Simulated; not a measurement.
**Nudged elastic band run: H₄OSi**

Input file:

```yaml
crystal:
  periodic: [false, false, false]
  atoms:
    - { symbol: Si, position_ang: [-0.769739, 0.675031, -0.687952] }
    - { symbol: H, position_ang: [1.552868, -0.377816, -0.517633] }
    - { symbol: O, position_ang: [0.970696, -0.02296, 0.162127] }
    - { symbol: H, position_ang: [-1.381921, -0.708626, -0.451875] }
    - { symbol: H, position_ang: [-1.164141, 1.160539, 0.699644] }
    - { symbol: H, position_ang: [0.792238, -0.726169, 0.795891] }
basis:
  gaussian: { orbitals: def2-TZVP }
hamiltonian:
  xc: pbe0
neb:
  order_check: false
  images: 7
  f_tol: 0.05
  max_iterations: 60
  final_atoms:
    - { symbol: Si, position_ang: [-0.22685512, 0.21478992, -0.24230441] }
    - { symbol: H, position_ang: [0.69600634, 0.40384262, -1.3949438] }
    - { symbol: O, position_ang: [0.58199383, -0.26524584, 1.11081333] }
    - { symbol: H, position_ang: [-1.26335883, -0.77491416, -0.64491254] }
    - { symbol: H, position_ang: [-0.8699298, 1.50213533, 0.10443734] }
    - { symbol: H, position_ang: [1.08214459, -1.08060886, 1.06711208] }
  initial_path:
    images:
      - { positions_ang: [[-0.769739, 0.675031, -0.687952], [1.552868, -0.377816, -0.517633], [0.970696, -0.02296, 0.162127], [-1.381921, -0.708626, -0.451875], [-1.164141, 1.160539, 0.699644], [0.792238, -0.726169, 0.795891]] }
      - { positions_ang: [[-0.72619539, 0.6198887, -0.6570855], [1.39922236, -0.24240067, -0.53873515], [1.0146206, -0.07449152, 0.27326888], [-1.416477, -0.70209193, -0.4509175], [-1.17623147, 1.23760407, 0.59733239], [0.90506191, -0.83850966, 0.77633889]] }
      - { positions_ang: [[-0.68265178, 0.5647464, -0.62621899], [1.24557672, -0.10698533, -0.5598373], [1.0585452, -0.12602304, 0.38441076], [-1.45103301, -0.69555785, -0.44996001], [-1.18832195, 1.31466915, 0.49502077], [1.01788581, -0.95085032, 0.75678677]] }
      - { positions_ang: [[-0.63910816, 0.5096041, -0.59535249], [1.09193108, 0.02843, -0.58093945], [1.1024698, -0.17755456, 0.49555264], [-1.48558901, -0.68902378, -0.44900251], [-1.20041242, 1.39173422, 0.39270916], [1.13070972, -1.06319097, 0.73723466]] }
      - { positions_ang: [[-0.59556455, 0.45446179, -0.56448599], [0.93828543, 0.16384534, -0.60204161], [1.14639441, -0.22908609, 0.60669452], [-1.52014502, -0.68248971, -0.44804501], [-1.21250289, 1.46879929, 0.29039755], [1.24353362, -1.17553163, 0.71768255]] }
      - { positions_ang: [[-0.50338719, 0.39454383, -0.48394059], [0.87771566, 0.22384466, -0.80026715], [1.00529426, -0.23812602, 0.73272422], [-1.45594847, -0.70559582, -0.49726189], [-1.12685962, 1.4771333, 0.24390749], [1.20318636, -1.15180094, 0.80503993]] }
      - { positions_ang: [[-0.41120984, 0.33462586, -0.4033952], [0.81714589, 0.28384398, -0.9984927], [0.86419412, -0.24716596, 0.85875392], [-1.39175193, -0.72870193, -0.54647877], [-1.04121635, 1.48546731, 0.19741744], [1.16283911, -1.12807025, 0.89239731]] }
      - { positions_ang: [[-0.31903248, 0.27470789, -0.3228498], [0.75657611, 0.3438433, -1.19671825], [0.72309397, -0.2562059, 0.98478362], [-1.32755538, -0.75180805, -0.59569565], [-0.95557307, 1.49380132, 0.15092739], [1.12249185, -1.10433955, 0.9797547]] }
      - { positions_ang: [[-0.22685512, 0.21478992, -0.24230441], [0.69600634, 0.40384262, -1.3949438], [0.58199383, -0.26524584, 1.11081333], [-1.26335883, -0.77491416, -0.64491254], [-0.8699298, 1.50213533, 0.10443734], [1.08214459, -1.08060886, 1.06711208]] }
```

Run as:

```bash
$ dft run input.yaml --threads 2 --pin off --max-ram 3072MiB --backend cpu --events-out ev --progress --plain --runs-dir out
```

Output, in part (warnings, iteration lines, the closing report on the highest movable image, with atoms numbered from 0):

```
NEB end point (image 0): max|allowed force component| = 3.397e-3 eV/Å (the criterion of neb.relax_end_points is 1.000e-2)
NEB end point (image 8): max|allowed force component| = 4.534e-3 eV/Å (the criterion of neb.relax_end_points is 1.000e-2)
NEB iter   1: max|band force component| = 3.724e0 eV/Å  barrier→ = 1.2609 eV  barrier← = 3.7855 eV  Δτ_max = 0.1751 Å  (217 SCF iters)
NEB iter   2: max|band force component| = 1.438e0 eV/Å  barrier→ = 1.0328 eV  barrier← = 3.5574 eV  Δτ_max = 0.2000 Å  (195 SCF iters)
NEB iter   3: max|band force component| = 1.887e0 eV/Å  barrier→ = 0.9888 eV  barrier← = 3.5134 eV  Δτ_max = 0.0998 Å  (207 SCF iters)
NEB iter   4: max|band force component| = 5.400e-1 eV/Å  barrier→ = 0.8876 eV  barrier← = 3.4122 eV  Δτ_max = 0.0432 Å  (195 SCF iters)
NEB iter   5: max|band force component| = 3.490e-1 eV/Å  barrier→ = 0.8962 eV  barrier← = 3.4208 eV  CI = image 4  Δτ_max = 0.0361 Å  (200 SCF iters)
NEB iter   6: max|band force component| = 1.313e-1 eV/Å  barrier→ = 0.8856 eV  barrier← = 3.4102 eV  CI = image 4  Δτ_max = 0.0073 Å  (199 SCF iters)
NEB iter   7: max|band force component| = 4.470e-2 eV/Å  barrier→ = 0.8845 eV  barrier← = 3.4091 eV  CI = image 4  Δτ_max = 0.0000 Å  (430 SCF iters)
Total energy: -9982.82415168 eV, -366.8620209731 hartree
Atom 0 at    -0.507379     0.406049    -0.501336 Å, force     0.011477     0.005758     0.000190 eV/Å
Atom 1 at     1.093090     0.160505    -0.663483 Å, force     0.002589     0.013483     0.014483 eV/Å
Atom 2 at     0.979484    -0.140780     0.551823 Å, force    -0.025299    -0.036590    -0.055700 eV/Å
Atom 3 at    -1.431066    -0.768951    -0.381605 Å, force    -0.007331     0.006648     0.000842 eV/Å
Atom 4 at    -1.152583     1.445923     0.358675 Å, force    -0.002492    -0.004647     0.003239 eV/Å
Atom 5 at     1.018455    -1.102747     0.636128 Å, force     0.021056     0.015349     0.036945 eV/Å
Dipole moment:     0.071586    -0.333988     0.054845 e Å
```

The forces met the threshold. Neighbouring images differ by up to 1.5 eV, so the band resolves the path poorly. A vibrational analysis at the climbing image gives one clearly imaginary mode, 1516i cm⁻¹: a first-order saddle point. The orbitals stay closed-shell, which can raise the energy where a bond breaks towards radicals; this wasn't checked here.

Final band (atoms are numbered from 1 in the order of the input):

```
image  path coordinate (Å)  energy (kcal/mol)  H2–O3 (Å)  Si1–H2 (Å)
    0                 0.00                0.0       0.96        2.56
    1                 0.36                0.2       0.96        2.54
    2                 0.72                1.6       0.96        2.34
    3                 1.08                8.1       1.00        1.95
    4                 1.43               20.4       1.26        1.63
    5                 1.79               -1.1       1.64        1.51
    6                 2.14              -35.6       2.02        1.48
    7                 2.49              -53.8       2.37        1.48
    8                 2.85              -58.2       2.60        1.49
```

The run took 50 s on 2 threads of Arm Neoverse V1 (shared host), peak memory 0.14 GiB.
